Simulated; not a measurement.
Input for the program: R-CCSD(T)/aug-cc-pVTZ on CHN (SMILES C#N) with ghost functions.

Input:
```yaml
crystal:
  periodic: [false, false, false]
  atoms:
    - {symbol: C, position_ang: [0.17010812, 0.56811623, -0.69665969]}
    - {symbol: N, position_ang: [0.09934828, 0.34565917, 0.42524776]}
    - {symbol: H, position_ang: [0.23595863, 0.77510770, -1.74111715]}
basis:
  gaussian:
    orbitals: aug-cc-pVTZ
    ghost_atoms:
      - {symbol: H, position_ang: [-0.06105842, -0.16041165, 3.18656582]}
      - {symbol: H, position_ang: [-0.10264970, -0.29176240, 3.91876700]}
magnetization: {spin_polarized: false}
correlation: {method: ccsd_t, electrons: outside_noble_gas}
scf: {lower_state_search: off}
```

**Question.** Predict the final total energy.

**Answer.** -93.2810 hartree (reference determinant -92.9101, T1 diagnostic 0.014).

**Question.** How many basis functions does it have, and what does it roughly cost on one machine?

**Answer.** 161 functions; around 14 core-seconds (rough).
